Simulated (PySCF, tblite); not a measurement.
# C₃H₇N: bond homolysis, part 3 of 3

tblite 0.8.0 and PySCF 2.14.0. Atoms count from 0. Earlier steps stand in the parts before.

## 17. Relaxing the molecule with GFN2-xTB

This step treats C3H6N radical, labelled `CN1[CH]C1` (the label fixes atoms and charge, not where charge and spin sit).

What the job is given:

```
{"job": {"kind": "relax", "xc": "GFN2-xTB", "basis": "xTB"}, "charge": 0, "multiplicity": 2}
C      1.372300     0.256700     0.051300
N      0.050200     0.406600    -0.581100
C     -1.067100     0.446900     0.315900
C     -0.817200    -0.729900    -0.541300
H      2.060600    -0.181200    -0.651400
H      1.339900    -0.377000     0.958600
H      1.737600     1.262000     0.328800
H     -1.861900     1.172800     0.043700
H     -0.458600    -1.651600     0.004500
H     -1.408400    -0.945700    -1.420800
```

The program printed:

```text
step      E/eV     max force
  0    -333.93595    2.337
  1    -334.09117    1.053
  2    -334.12270    0.334
  3    -334.12880    0.339
  4    -334.13816    0.262
  5    -334.14541    0.293
  6    -334.15296    0.248
  7    -334.15885    0.235
  8    -334.16466    0.216
  9    -334.16907    0.172
 10    -334.17192    0.155
 11    -334.17341    0.115
 12    -334.17440    0.080
 13    -334.17518    0.066
 14    -334.17571    0.074
 15    -334.17613    0.066
 16    -334.17660    0.069
 17    -334.17718    0.077
 18    -334.17778    0.069
 19    -334.17818    0.049
 20    -334.17835    0.043
 21    -334.17845    0.046
 22    -334.17855    0.042
 23    -334.17864    0.030
 24    -334.17869    0.017
 25    -334.17871    0.011
 26    -334.17872    0.010
 27    -334.17874    0.018
 28    -334.17876    0.020
 29    -334.17879    0.021
 30    -334.17883    0.027
 31    -334.17888    0.028
 32    -334.17896    0.030
 33    -334.17904    0.036
 34    -334.17911    0.025
 35    -334.17914    0.017
 36    -334.17917    0.016
 37    -334.17920    0.015
 38    -334.17922    0.014
 39    -334.17925    0.017
 40    -334.17928    0.019
 41    -334.17933    0.025
 42    -334.17940    0.028
 43    -334.17947    0.024
 44    -334.17950    0.017
 45    -334.17952    0.016
 46    -334.17954    0.014
 47    -334.17956    0.012
 48    -334.17957    0.011
 49    -334.17958    0.007
```

The steps of the relaxation: (not every step is listed)

```
step  energy from step 0 (eV)  largest force (eV/Å)
   0                   0.0000                2.3370
   1                  -0.1552                1.0531
   2                  -0.1868                0.3338
   3                  -0.1929                0.3395
   4                  -0.2022                0.2622
   5                  -0.2095                0.2926
   6                  -0.2170                0.2483
   7                  -0.2229                0.2349
   8                  -0.2287                0.2162
  11                  -0.2375                0.1154
  14                  -0.2398                0.0740
  17                  -0.2412                0.0772
  20                  -0.2424                0.0428
  23                  -0.2427                0.0298
  26                  -0.2428                0.0103
  29                  -0.2428                0.0207
  32                  -0.2430                0.0301
  35                  -0.2432                0.0166
  38                  -0.2433                0.0145
  41                  -0.2434                0.0248
  44                  -0.2436                0.0175
  45                  -0.2436                0.0162
  46                  -0.2436                0.0136
  47                  -0.2436                0.0117
  48                  -0.2436                0.0108
  49                  -0.2436                0.0066
```

Distances of close pairs at the start and the end, largest changes first:

```
 bond  before (Å)  after (Å)  change (Å)
N1–C2       1.433      1.382      -0.052
C3–H8       1.130      1.086      -0.043
C2–H7       1.110      1.071      -0.039
C0–N1       1.473      1.436      -0.038
N1–C3       1.430      1.456      +0.026
C0–H6       1.105      1.090      -0.015
C0–H4       1.077      1.091      +0.014
C2–C3       1.477      1.466      -0.012
```

The final coordinates are the input of the step that follows.

## 18. Harmonic vibrations with GFN2-xTB

What the job is given:

```
{"job": {"kind": "ir", "xc": "GFN2-xTB", "basis": "xTB"}, "charge": 0, "multiplicity": 2}
C      1.392338     0.269968     0.058100
N      0.065852     0.343245    -0.485739
C     -1.110818     0.463939     0.228330
C     -0.864280    -0.776828    -0.511563
H      2.068158    -0.087285    -0.720301
H      1.456776    -0.406801     0.919706
H      1.702318     1.267553     0.368480
H     -1.836582     1.235224     0.066261
H     -0.617395    -1.663765     0.064872
H     -1.308941    -0.985569    -1.479836
```

The program printed:

```text
mode    cm-1     km/mol
  1     162.5      0.06
  2     311.1     21.93
  3     336.3      6.45
  4     734.4     32.69
  5     798.1     17.52
  6     955.4      6.70
  7     995.2      3.52
  8    1014.3      0.56
  9    1047.3     11.47
 10    1065.8      4.00
 11    1120.4      8.68
 12    1147.4      7.39
 13    1176.8      6.01
 14    1396.9      3.35
 15    1433.4      0.67
 16    1469.6      5.29
 17    1474.6      5.06
 18    1517.1     20.73
 19    2897.2     51.64
 20    2995.8     26.45
 21    2999.3     57.08
 22    3009.8     16.53
 23    3012.6     61.57
 24    3108.7     44.62
ZPE 216.405  H(298)-E 231.180  G(298)-E 144.991 kJ/mol  S 289.08 J/(mol K)
```

The strongest bands and the atoms that carry them (share of the mass-weighted mode):

```
cm⁻¹  km/mol                               atoms
 311    21.9           N1 40 %, C0 14 %, H5 11 %
 734    32.7                    H7 63 %, C2 14 %
1517    20.7  N1 30 %, C2 24 %, C3 23 %, H8 10 %
2897    51.6                             H5 93 %
2996    26.4                             H4 90 %
2999    57.1                    H9 64 %, H8 26 %
3013    61.6                    H6 67 %, H8 19 %
3109    44.6                             H7 92 %
```

## 19. Relaxing the molecule at PBE0-D3(BJ)/def2-SVP

This step treats C₃H₆N radical, labelled `CN1[CH]C1` (the label fixes atoms and charge, not where charge and spin sit).

Settings changed since step 18:

```diff
@@ -1,2 +1,2 @@
-{"job": {"kind": "ir", "xc": "GFN2-xTB", "basis": "xTB"}, "charge": 0, "multiplicity": 2}
+{"job": {"xc": "PBE0", "basis": "def2-SVP", "d3": "d3bj", "grid": 1, "kind": "geom"}, "charge": 0, "multiplicity": 2}
 C      1.392338     0.269968     0.058100
```

The program printed:

```text
step   0  E = -172.22929383  max force = 0.013888
step   1  E = -172.23076379  max force = 0.002447
step   2  E = -172.23081296  max force = 0.000441
step   3  E = -172.23082088  max force = 0.000122
optimisation converged
```

It took 12 s on 1 thread of Arm Neoverse V1, shared host.

Relaxation path:

```
step  energy from step 0 (eV)  largest force component (eV/Å)
   0                   0.0000                          0.7141
   1                  -0.0400                          0.1258
   2                  -0.0413                          0.0227
   3                  -0.0416                          0.0063
```

Distances of close pairs at the start and the end, largest changes first:

```
 bond  before (Å)  after (Å)  change (Å)
C2–H7       1.071      1.095      +0.023
C3–H8       1.086      1.101      +0.015
C3–H9       1.086      1.098      +0.012
C0–H6       1.090      1.100      +0.010
C0–H5       1.098      1.107      +0.010
C0–H4       1.091      1.100      +0.009
C0–N1       1.436      1.442      +0.007
N1–C2       1.382      1.376      -0.006
```

The end geometry stands in the next job.

```
                         at the end point                 value
  point group (found at 0.08 Å tolerance)                    C1
rotational constants (GHz, main isotopes)  19.079, 7.248, 6.035
                        dipole moment (D)                  0.66
                                     ⟨S²⟩                 0.754
```

## 20. Harmonic vibrations (C3H6N radical, CN1[CH]C1): PBE0-D3(BJ)/def2-SVP

What the job is given:

```
{"job": {"xc": "PBE0", "basis": "def2-SVP", "d3": "d3bj", "grid": 2, "kind": "hessian"}, "charge": 0, "multiplicity": 2}
C      1.382867     0.275667     0.065799
N      0.068833     0.335750    -0.525494
C     -1.107299     0.463595     0.177156
C     -0.855010    -0.791189    -0.539940
H      2.099419    -0.124537    -0.666629
H      1.413608    -0.356416     0.974510
H      1.703127     1.291602     0.340842
H     -1.846509     1.268333     0.110356
H     -0.613625    -1.671366     0.076726
H     -1.301288    -1.030052    -1.514541
```

The program printed:

```text
coarse grid: 8040 points
cycle   1  E = -172.1948148318  dE =  4.608e-01  |g| = 1.379e-01  |ddm| = 2.238e+00
cycle   2  E = -172.2029356912  dE = -8.121e-03  |g| = 1.008e-01  |ddm| = 3.173e-01
cycle   3  E = -172.2084460465  dE = -5.510e-03  |g| = 2.569e-02  |ddm| = 1.400e-01
cycle   4  E = -172.2087999103  dE = -3.539e-04  |g| = 1.170e-02  |ddm| = 3.702e-02
cycle   5  E = -172.2088714224  dE = -7.151e-05  |g| = 7.770e-03  |ddm| = 1.747e-02
cycle   6  E = -172.2089029880  dE = -3.157e-05  |g| = 1.441e-03  |ddm| = 8.843e-03
cycle   7  E = -172.2089069258  dE = -3.938e-06  |g| = 8.098e-04  |ddm| = 4.861e-03
final grid: 76848 points
cycle   8  E = -172.2308074469  dE = -1.520e-05  |g| = 4.295e-03  |ddm| = 1.402e-02
cycle   9  E = -172.2308025810  dE =  4.866e-06  |g| = 5.453e-03  |ddm| = 1.020e-02
cycle  10  E = -172.2308169206  dE = -1.434e-05  |g| = 9.067e-04  |ddm| = 5.717e-03
cycle  11  E = -172.2308172927  dE = -3.721e-07  |g| = 9.150e-05  |ddm| = 7.495e-04
cycle  12  E = -172.2308172993  dE = -6.661e-09  |g| = 3.195e-05  |ddm| = 1.667e-04
cycle  13  E = -172.2308173008  dE = -1.454e-09  |g| = 1.255e-05  |ddm| = 1.142e-04
cycle  14  E = -172.2308173010  dE = -2.187e-10  |g| = 4.815e-06  |ddm| = 3.704e-05
cycle  15  E = -172.2308173010  dE = -1.853e-11  |g| = 2.010e-06  |ddm| = 1.042e-05
converged SCF energy = -172.2308173010

mode    cm-1
  1     211.1
  2     296.6
  3     356.2
  4     750.6
  5     772.4
  6     986.4
  7    1011.4
  8    1017.5
  9    1079.7
 10    1101.1
 11    1152.1
 12    1159.1
 13    1203.7
 14    1423.8
 15    1434.7
 16    1463.4
 17    1469.0
 18    1530.6
 19    3008.2
 20    3074.8
 21    3119.8
 22    3162.3
 23    3170.7
 24    3196.7
ZPE 222.219  H(298)-E 236.726  G(298)-E 151.172 kJ/mol  S 286.95 J/(mol K)
```

Wall time 2.3 min (1 thread of Arm Neoverse V1, shared host); peak memory 1.5 GiB.

Zero-point energy 222.22 kJ/mol (xTB gave 216.41).

## 21. Single point (C3H6N radical, CN1[CH]C1): M06-2X/def2-TZVP

Geometry: PBE0-D3(BJ)/def2-SVP.

Settings changed since step 20:

```diff
@@ -1,2 +1,2 @@
-{"job": {"xc": "PBE0", "basis": "def2-SVP", "d3": "d3bj", "grid": 2, "kind": "hessian"}, "charge": 0, "multiplicity": 2}
+{"job": {"kind": "sp", "xc": "M06-2X", "basis": "def2-TZVP", "grid": 3}, "charge": 0, "multiplicity": 2}
 C      1.382867     0.275667     0.065799
```

The program printed:

```text
coarse grid: 35496 points
cycle   1  E = -172.5198414628  dE =  6.651e-01  |g| = 1.463e-01  |ddm| = 1.593e+00
cycle   2  E = -172.5335936080  dE = -1.375e-02  |g| = 4.199e-02  |ddm| = 2.574e-01
cycle   3  E = -172.5348538736  dE = -1.260e-03  |g| = 2.387e-02  |ddm| = 8.632e-02
cycle   4  E = -172.5352625526  dE = -4.087e-04  |g| = 1.006e-02  |ddm| = 3.600e-02
cycle   5  E = -172.5353960299  dE = -1.335e-04  |g| = 7.106e-03  |ddm| = 1.943e-02
cycle   6  E = -172.5354524906  dE = -5.646e-05  |g| = 2.720e-03  |ddm| = 1.291e-02
cycle   7  E = -172.5354741780  dE = -2.169e-05  |g| = 1.327e-03  |ddm| = 9.694e-03
cycle   8  E = -172.5354776034  dE = -3.425e-06  |g| = 5.082e-04  |ddm| = 3.961e-03
final grid: 115104 points
cycle   9  E = -172.5361890029  dE = -7.843e-06  |g| = 6.754e-04  |ddm| = 9.545e-03
cycle  10  E = -172.5361893494  dE = -3.465e-07  |g| = 3.955e-04  |ddm| = 1.422e-03
cycle  11  E = -172.5361894408  dE = -9.137e-08  |g| = 1.570e-04  |ddm| = 4.801e-04
cycle  12  E = -172.5361894748  dE = -3.408e-08  |g| = 9.683e-05  |ddm| = 3.651e-04
cycle  13  E = -172.5361894833  dE = -8.505e-09  |g| = 3.877e-05  |ddm| = 1.631e-04
converged SCF energy = -172.5361894833
```

Run time: 21 s. Hardware: 1 thread of Arm Neoverse V1, shared host.

## 22. Bond homolysis: M06-2X/def2-TZVP

This step combines the energies above: geometries from PBE0-D3(BJ)/def2-SVP, zero-point and thermal terms from PBE0-D3(BJ)/def2-SVP.

What the job is given:

```
{"job": {"kind": "bd", "cap": 8, "geom": {"xc": "PBE0", "basis": "def2-SVP", "d3": "d3bj", "grid": 1}, "hess": 1, "level": {"xc": "M06-2X", "basis": "def2-TZVP", "grid": 3}}, "charge": 0, "multiplicity": 1}
C      1.356086     0.262864     0.056571
N      0.060932     0.397910    -0.558043
C     -1.084524     0.454510     0.312737
C     -0.814738    -0.744556    -0.520716
H      2.063861    -0.177361    -0.662707
H      1.350924    -0.375251     0.967397
H      1.737197     1.256180     0.339780
H     -0.917249     0.352211     1.394204
H     -1.873388     1.163802     0.038711
H     -0.467626    -1.644750     0.005728
H     -1.399064    -0.942976    -1.426091
```

Output (the driver's rows laid out field by field):

```text
homolysis bond by bond, M06-2X/def2-TZVP // PBE0-D3(BJ)/def2-SVP

row 1
  atoms                   0 1
  elements                C N
  length                  1.4399
  fragments               formula CH3, charge 0, multiplicity 2, smiles [CH3], kept yes, pieces 1, point_group D3h, largest_spin C 1.111; formula C2H4N, charge 0, multiplicity 2, smiles C1C[N]1, kept yes, pieces 1, point_group C2v, largest_spin N 0.958
  electronic              355.91
  zero_kelvin             322.3
  enthalpy                329.87
  free_energy             280.53

row 2
  atoms                   0 4
  elements                C H
  length                  1.101
  fragments               formula C3H6N, charge 0, multiplicity 2, smiles [CH2]N1CC1, kept yes, pieces 1, point_group Cs, largest_spin C 0.856; formula H, charge 0, multiplicity 2, smiles [H], kept yes, pieces 1
  electronic              426.95
  zero_kelvin             390.95
  enthalpy                397.35
  free_energy             361.47

row 3
  atoms                   2 7
  elements                C H
  length                  1.0991
  fragments               formula C3H6N, charge 0, multiplicity 2, smiles CN1[CH]C1, kept yes, pieces 1, point_group C1, largest_spin C 0.864; formula H, charge 0, multiplicity 2, smiles [H], kept yes, pieces 1
  electronic              468.46
  zero_kelvin             432.74
  enthalpy                439.4
  free_energy             402.7
```

Run time: 8.3 min. Hardware: 1 thread of Arm Neoverse V1, shared host.

Some single points behind these values are not shown above.

Dissociation energies (kJ/mol, gas phase, 298 K for the thermal columns):

```
 bond         fragments  electronic  enthalpy  free energy
C0–N1   [CH3] + C1C[N]1       355.9     329.9        280.5
C0–H4  [CH2]N1CC1 + [H]       426.9     397.4        361.5
C2–H7   CN1[CH]C1 + [H]       468.5     439.4        402.7
```

## 23. Results

This closing draws on all 3 parts.

| quantity | value |
| --- | --- |
| strongest single infrared mode (GFN2-xTB) | 2871 cm⁻¹, 84 km/mol |
| zero-point energy (GFN2-xTB) | 60.1 kcal/mol |
| point group | Cs |
| rotational constants (main isotopes) | 16.78, 7.25, 6.14 GHz |
| bond enthalpy (ΔH), C0–N1 (M06-2X/def2-TZVP) | 329.9 kJ/mol |
| bond enthalpy (ΔH), C0–H4 (M06-2X/def2-TZVP) | 397.4 kJ/mol |
| bond enthalpy (ΔH), C2–H7 (M06-2X/def2-TZVP) | 439.4 kJ/mol |

In words: All 27 modes are real, so the xTB geometry is a minimum. The strongest single mode, at 2871 cm⁻¹, moves mainly H5. Unscaled tight-binding wavenumbers are off by several per cent, some by more. Its intensities can rank the bands wrongly. The optimisation took 2 steps and gained 0.027 eV; among the close pairs (by a distance rule), C3–H10 changed most, from 1.081 to 1.096 Å (PBE0/def2-SVP). At M06-2X/def2-TZVP the bond enthalpy (ΔH) runs from 329.9 kJ/mol (C0–N1) to 439.4 kJ/mol (C2–H7).
